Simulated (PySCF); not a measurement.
# BH⁻ under other conditions, part 2 of 2

PySCF 2.14.0; each run moves one setting of the base script, with the edits that it forces.

## 5. Quartet

Run 3 changes spin (2S): 1 → 3.

input.py

```python
from pyscf import gto, scf, mp

mol = gto.M(
    atom='B 0 0 0; H 0 0 1.297',
    basis='6-31g*',
    charge=-1,
    spin=3,
    verbose=4,
)
mf = scf.UHF(mol)
mf = mf.density_fit(auxbasis='def2-universal-jkfit')
mf.kernel()
mp.MP2(mf, frozen=1).kernel()
mf.dip_moment()
print('orbital energies (hartree):', [e[max(0, n-3):n+3].round(4) for e, n in zip(mf.mo_energy, mol.nelec)])
```

The run is started by

```sh
$ OMP_NUM_THREADS=1 python input.py
```

Log:

```text
[... 6 set-up lines left out, the same as in an earlier log ...]
[INPUT] spin (= nelec alpha-beta = 2S) = 3
[... 26 set-up lines left out, the same as in an earlier log ...]
number electrons alpha = 5  beta = 2
[... 3 set-up lines left out, the same as in an earlier log ...]
init E= -24.8720122435798
[... the frontier-level lines of each cycle are left out ...]

cycle= 1 E= -25.0201335908878  delta_E= -0.148  |g|= 0.138  |ddm|= 1.07
cycle= 2 E= -25.0525945617902  delta_E= -0.0325  |g|= 0.0689  |ddm|= 0.24
cycle= 3 E= -25.0631956396144  delta_E= -0.0106  |g|= 0.0377  |ddm|= 0.147
cycle= 4 E= -25.0678100164697  delta_E= -0.00461  |g|= 0.0169  |ddm|= 0.141
cycle= 5 E= -25.0686638813512  delta_E= -0.000854  |g|= 0.00735  |ddm|= 0.0696
cycle= 6 E= -25.068842866747  delta_E= -0.000179  |g|= 0.00238  |ddm|= 0.0443
cycle= 7 E= -25.0688556863407  delta_E= -1.28e-05  |g|= 0.000566  |ddm|= 0.00903
cycle= 8 E= -25.0688563545661  delta_E= -6.68e-07  |g|= 0.000124  |ddm|= 0.0023
cycle= 9 E= -25.068856377341  delta_E= -2.28e-08  |g|= 1.83e-05  |ddm|= 0.000325
cycle= 10 E= -25.068856377959  delta_E= -6.18e-10  |g|= 2.56e-06  |ddm|= 7.88e-05
Extra cycle  E= -25.0688563779683  delta_E= -9.26e-12  |g|= 1e-06  |ddm|= 6.33e-06
converged SCF energy = -25.0688563779683  <S^2> = 3.7564438  2S+1 = 4.0032206

******** <class 'pyscf.mp.dfump2.DFUMP2'> ********
nocc = (np.int64(4), np.int64(1)), nmo = (15, 15)
frozen orbitals 1
E(DFUMP2) = -25.1094418335641  E_corr = -0.0405854555958249
E(SCS-DFUMP2) = -25.1057810435899  E_corr = -0.0369246656216604
E_corr(same-spin) = -0.0135898627999955
E_corr(oppo-spin) = -0.0269955927958294

WARN: System has nonzero charge -1; the dipole moment is origin-dependent.
Location of origin: [0. 0. 0.]

Dipole moment(X, Y, Z, Debye): -0.00000,  0.00000, -0.86336
orbital energies (hartree): [array([-0.1193,  0.002 ,  0.002 ,  0.5345,  0.8717,  0.8895]), array([-7.2557, -0.2139,  0.3953,  0.481 ,  0.481 ])]
```

It took 0.76 s on 1 thread of Arm Neoverse V1, shared host.

Result: E(SCF) = -25.068856 Eh (-0.2262 eV from the base), 10 cycles, E(MP2) − E(SCF) = -0.04059 Eh, ⟨S²⟩ = 3.756.

## 6. Bond 1.388 Å

Run 4 changes bond length: 1.297 Å → 1.388 Å.

input.py

```python
from pyscf import gto, scf, mp

mol = gto.M(
    atom='B 0 0 0; H 0 0 1.388',
    basis='6-31g*',
    charge=-1,
    spin=1,
    verbose=4,
)
mf = scf.UHF(mol)
mf = mf.density_fit(auxbasis='def2-universal-jkfit')
mf.kernel()
mp.MP2(mf, frozen=1).kernel()
mf.dip_moment()
print('orbital energies (hartree):', [e[max(0, n-3):n+3].round(4) for e, n in zip(mf.mo_energy, mol.nelec)])
```

The run is started by

```sh
$ OMP_NUM_THREADS=1 python input.py
```

Log:

```text
[... 11 set-up lines left out, the same as in an earlier log ...]
[INPUT]  2 H      0.000000000000   0.000000000000   1.388000000000 AA    0.000000000000   0.000000000000   2.622939860896 Bohr   0.0
[... 1 set-up line left out, the same as in an earlier log ...]
nuclear repulsion = 1.90625796440922
[... 23 set-up lines left out, the same as in an earlier log ...]
init E= -24.8374992685905

[... the frontier-level lines of each cycle are left out ...]

cycle= 1 E= -25.0446303075171  delta_E= -0.207  |g|= 0.112  |ddm|= 0.962
cycle= 2 E= -25.057140258774  delta_E= -0.0125  |g|= 0.0314  |ddm|= 0.235
cycle= 3 E= -25.0586354299116  delta_E= -0.0015  |g|= 0.0102  |ddm|= 0.0843
cycle= 4 E= -25.0588381107747  delta_E= -0.000203  |g|= 0.0034  |ddm|= 0.037
cycle= 5 E= -25.0588660711156  delta_E= -2.8e-05  |g|= 0.00097  |ddm|= 0.0164
cycle= 6 E= -25.0588686591205  delta_E= -2.59e-06  |g|= 0.000223  |ddm|= 0.0065
cycle= 7 E= -25.0588688168771  delta_E= -1.58e-07  |g|= 0.000129  |ddm|= 0.00155
cycle= 8 E= -25.0588688946962  delta_E= -7.78e-08  |g|= 5.01e-05  |ddm|= 0.00141
cycle= 9 E= -25.0588689071788  delta_E= -1.25e-08  |g|= 7.25e-06  |ddm|= 0.000708
cycle= 10 E= -25.0588689073036  delta_E= -1.25e-10  |g|= 1.76e-06  |ddm|= 3.8e-05
Extra cycle  E= -25.0588689073079  delta_E= -4.35e-12  |g|= 9.18e-07  |ddm|= 3.82e-06
converged SCF energy = -25.0588689073079  <S^2> = 0.75885349  2S+1 = 2.008834

******** <class 'pyscf.mp.dfump2.DFUMP2'> ********
nocc = (np.int64(3), np.int64(2)), nmo = (15, 15)
frozen orbitals 1
E(DFUMP2) = -25.1150353619538  E_corr = -0.0561664546459215
E(SCS-DFUMP2) = -25.1201856384949  E_corr = -0.0613167311870345
E_corr(same-spin) = -0.0070188627554669
E_corr(oppo-spin) = -0.0491475918904546

WARN: System has nonzero charge -1; the dipole moment is origin-dependent.
Location of origin: [0. 0. 0.]

Dipole moment(X, Y, Z, Debye):  0.00000, -0.00000,  0.09602
orbital energies (hartree): [array([-0.3132, -0.0379,  0.0232,  0.3691,  0.5373,  0.8974]), array([-7.2917e+00, -2.5530e-01, -6.2000e-03,  3.9050e-01,  4.3630e-01,
        5.5800e-01])]
```

Wall time 0.8 s (1 thread of Arm Neoverse V1, shared host).

Outcome: E(SCF) = -25.058869 Eh (+0.0455 eV from the base), 10 cycles, E(MP2) − E(SCF) = -0.05617 Eh, ⟨S²⟩ = 0.759.

## 7. PCM, ε = 32.6

Run 5 changes solvent: none (gas phase) → PCM, ε = 32.6; step after the SCF: mp2 → analyze.

input.py

```python
from pyscf import gto, scf, solvent

mol = gto.M(
    atom='B 0 0 0; H 0 0 1.297',
    basis='6-31g*',
    charge=-1,
    spin=1,
    verbose=4,
)
mf = scf.UHF(mol)
mf = mf.density_fit(auxbasis='def2-universal-jkfit')
mf = solvent.PCM(mf)
mf.with_solvent.eps = 32.6
mf.kernel()
mf.analyze()
print('orbital energies (hartree):', [e[max(0, n-3):n+3].round(4) for e, n in zip(mf.mo_energy, mol.nelec)])
```

The run is started by

```sh
$ OMP_NUM_THREADS=1 python input.py
```

Log:

```text
[... 40 set-up lines left out, the same as in an earlier log ...]
eps = 32.6
[... 4 set-up lines left out, the same as in an earlier log ...]
PCM E_diel = -5.79952051545832e-05
Solvent Energy = -5.79952051545832e-05
init E= -24.8720702387849

[... the frontier-level lines of each cycle are left out ...]

PCM E_diel = -0.110260236798207
Solvent Energy = -0.110260236798207
cycle= 1 E= -25.1566047105213  delta_E= -0.285  |g|= 0.115  |ddm|= 0.982
PCM E_diel = -0.110601336184728
Solvent Energy = -0.110601336184728
cycle= 2 E= -25.1696672003922  delta_E= -0.0131  |g|= 0.0318  |ddm|= 0.252
PCM E_diel = -0.110972340817557
Solvent Energy = -0.110972340817557
cycle= 3 E= -25.1712735129935  delta_E= -0.00161  |g|= 0.0109  |ddm|= 0.0994
PCM E_diel = -0.111195107882373
Solvent Energy = -0.111195107882373
cycle= 4 E= -25.1715253884761  delta_E= -0.000252  |g|= 0.00324  |ddm|= 0.0523
PCM E_diel = -0.111270778910082
Solvent Energy = -0.111270778910082
cycle= 5 E= -25.1715508245287  delta_E= -2.54e-05  |g|= 0.000716  |ddm|= 0.0212
PCM E_diel = -0.111273506332064
Solvent Energy = -0.111273506332064
cycle= 6 E= -25.1715520931175  delta_E= -1.27e-06  |g|= 0.000187  |ddm|= 0.00478
PCM E_diel = -0.111269474596025
Solvent Energy = -0.111269474596025
cycle= 7 E= -25.1715522005139  delta_E= -1.07e-07  |g|= 7.48e-05  |ddm|= 0.00159
PCM E_diel = -0.111268466387187
Solvent Energy = -0.111268466387187
cycle= 8 E= -25.17155221936  delta_E= -1.88e-08  |g|= 3.06e-05  |ddm|= 0.000682
PCM E_diel = -0.111268447206171
Solvent Energy = -0.111268447206171
cycle= 9 E= -25.1715522227288  delta_E= -3.37e-09  |g|= 9.13e-06  |ddm|= 0.000282
PCM E_diel = -0.111268579467212
Solvent Energy = -0.111268579467212
cycle= 10 E= -25.1715522230104  delta_E= -2.82e-10  |g|= 2.03e-06  |ddm|= 8.35e-05
PCM E_diel = -0.111268589169604
Solvent Energy = -0.111268589169604
Extra cycle  E= -25.1715522230195  delta_E= -9.11e-12  |g|= 1.3e-06  |ddm|= 7.8e-06
converged SCF energy = -25.1715522230195  <S^2> = 0.75860583  2S+1 = 2.0085874
**** SCF Summaries ****
Total Energy =                         -25.171552223019489
Nuclear Repulsion Energy =               2.040004668157287
One-electron Energy =                  -39.027794208902534
Two-electron Energy =                   11.927505906895361
Two-electron Coulomb Energy =           16.307691652301013
DFT Exchange-Correlation Energy =       -4.380185745405653
**** MO energy ****
                             alpha | beta                alpha | beta
MO #1   energy= -7.50787689110728  | -7.49654647079091  occ= 1 | 1
MO #2   energy= -0.543341946692951 | -0.488602855023253 occ= 1 | 1
MO #3   energy= -0.253928148204515 | -0.219739399011484 occ= 1 | 1
MO #4   energy= -0.189284829345409 | 0.183253885324693  occ= 1 | 0
MO #5   energy= 0.161482786169281  | 0.22209404593621   occ= 0 | 0
MO #6   energy= 0.343285609906633  | 0.36394987711484   occ= 0 | 0
MO #7   energy= 0.669998236206875  | 0.686916495907059  occ= 0 | 0
MO #8   energy= 0.687606210482353  | 0.758778372760649  occ= 0 | 0
MO #9   energy= 0.736623935671459  | 0.760832895565023  occ= 0 | 0
MO #10  energy= 0.748599233586586  | 0.797074369583125  occ= 0 | 0
MO #11  energy= 1.18656132304774   | 1.19500002367595   occ= 0 | 0
MO #12  energy= 1.61835084720759   | 1.64778444796074   occ= 0 | 0
MO #13  energy= 1.62502861882962   | 1.68674656756099   occ= 0 | 0
MO #14  energy= 1.62597017920433   | 1.69520981623654   occ= 0 | 0
MO #15  energy= 1.64065943408834   | 1.69523655972695   occ= 0 | 0
MO #16  energy= 2.00432441880622   | 2.02236824919598   occ= 0 | 0

To work with the spin densities directly, `use mulliken_meta_spin()` only printing them here.

 ** Mulliken spin pop alpha/beta on meta-lowdin orthogonal AOs **
 ** Mulliken Spin Density (per AO)  **
spin_pop of  0 B 1s       -0.00000
spin_pop of  0 B 2s        0.04978
spin_pop of  0 B 3s        0.00074
spin_pop of  0 B 2px       0.15400
spin_pop of  0 B 2py       0.82288
spin_pop of  0 B 2pz      -0.01720
spin_pop of  0 B 3px       0.00360
spin_pop of  0 B 3py       0.01923
spin_pop of  0 B 3pz      -0.00442
spin_pop of  0 B 3dxy      0.00011
spin_pop of  0 B 3dyz      0.00025
spin_pop of  0 B 3dz^2     0.00017
spin_pop of  0 B 3dxz      0.00005
spin_pop of  0 B 3dx2-y2    0.00010
spin_pop of  1 H 1s       -0.03036
spin_pop of  1 H 2s        0.00108
 ** Mulliken Spin Density (per atom)  **
spin density of  0 B =      1.02928
spin density of  1 H =     -0.02928
 ** Mulliken pop alpha/beta on meta-lowdin orthogonal AOs **
 ** Mulliken pop       alpha | beta **
pop of  0 B 1s        0.99998 | 0.99999
pop of  0 B 2s        0.88008 | 0.83030
pop of  0 B 3s        0.01162 | 0.01089
pop of  0 B 2px       0.15400 | 0.00000
pop of  0 B 2py       0.82288 | 0.00000
pop of  0 B 2pz       0.53893 | 0.55613
pop of  0 B 3px       0.00360 | 0.00000
pop of  0 B 3py       0.01923 | 0.00000
pop of  0 B 3pz       0.00292 | 0.00734
pop of  0 B 3dxy      0.00028 | 0.00017
pop of  0 B 3dyz      0.00025 | 0.00000
pop of  0 B 3dz^2     0.00189 | 0.00173
pop of  0 B 3dxz      0.00005 | 0.00000
pop of  0 B 3dx2-y2    0.00025 | 0.00015
pop of  1 H 1s        0.56202 | 0.59239
pop of  1 H 2s        0.00202 | 0.00093
In total             4.00000 | 3.00000
 ** Mulliken atomic charges   ( Nelec_alpha | Nelec_beta ) **
charge of  0B =     -0.84264  (     3.43596      2.40668 )
charge of  1H =     -0.15736  (     0.56404      0.59332 )

WARN: System has nonzero charge -1; the dipole moment is origin-dependent.
Location of origin: [0. 0. 0.]

Dipole moment(X, Y, Z, Debye):  0.00000,  0.00000,  0.84423
orbital energies (hartree): [array([-0.5433, -0.2539, -0.1893,  0.1615,  0.3433,  0.67  ]), array([-7.4965, -0.4886, -0.2197,  0.1833,  0.2221,  0.3639])]
```

It took 1.3 s on 1 thread of Arm Neoverse V1, shared host.

Outcome: E(SCF) = -25.171552 Eh (-3.0207 eV from the base), 10 cycles, ⟨S²⟩ = 0.759.

## 8. Comparison

This closing draws on all 2 parts.

```tsv
run	E(SCF) (hartree)	from base (eV)	cycles	gap, α spin (eV)	SCF dipole (D)	after the SCF
base	-25.060543	0	10	9.36	n/a	MP2 correlation -1.535 eV, core frozen
charge +0 (triplet)	-25.101037	-1.1019	10	10.36	0.07	MP2 correlation -0.943 eV, core frozen
PCM, ε = 20.5	-25.169474	-2.9642	10	9.54	n/a	n/a
quartet	-25.068856	-0.2262	10	14.49	n/a	MP2 correlation -1.104 eV, core frozen
bond 1.388 Å	-25.058869	+0.0455	10	9.41	n/a	MP2 correlation -1.528 eV, core frozen
PCM, ε = 32.6	-25.171552	-3.0207	10	9.55	n/a	n/a
```

**Reading.** The highest filled level of this anion is positive: the basis lacks diffuse functions or the electron is not bound, so these numbers hang on the basis. Of the runs whose energies can be compared, “PCM, ε = 32.6” moves the SCF energy most (-3.021 eV). At the SCF level, going to the triplet with one electron fewer costs -1.10 eV at fixed geometry, which need not be the lowest ionisation. A continuum solvent with ε = 20.5 lowers the energy by 2.964 eV, a large gain because the system is charged. A continuum solvent with ε = 32.6 lowers the energy by 3.021 eV, a large gain because the system is charged.
